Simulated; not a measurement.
Potential energy surface of H2Cl, doublet: collinear H-Cl-H surface. Scanned: H-Cl distance and Cl-H distance.

Computed with CCSDT(Q) on UHF/def2-SVP, frozen core.

Energy in kcal/mol above the lowest grid point; x is the H-Cl distance (Å), y the Cl-H distance (Å).

```
|210024689xxx9|
|3100246899999|
|310024689999x|
|310024689999x|
|4201246899999|
|4211346788888|
|5322345555555|
|6422344444333|
|7533333322222|
|9754322110000|
|9965332100000|
|9997543211111|
|9999765433332|
```
Scale: ten equal steps from 0.0 (start of '0') to 68.9 (end of '9'), in the order '0123456789'; the grid is unevenly spaced: x = 1.09, 1.16, 1.29, 1.38, 1.52, 1.65, 1.79, 1.94, 2.15, 2.32, 2.71, 3.08, 3.71 (left to right), y = 1.09, 1.16, 1.26, 1.37, 1.52, 1.64, 1.74, 1.96, 2.11, 2.30, 2.66, 3.16, 3.71 (bottom to top). A cell marked 'x' is a point without a reliable result.

Values above 69 kcal/mol are shown as the top step.

**Question.** List the wells on the grid and the pass between the two lowest.

**Answer.** Points that lie below all their neighbours on the grid (none is named beside a point without a result): x = 1.29, y = 3.71 on the edge of the grid (0.0 kcal/mol); x = 3.71, y = 1.26 on the edge of the grid (0.1 kcal/mol). The lowest path on the grid from the first to the second passes x = 1.52, y = 1.37 at 23.5 kcal/mol.
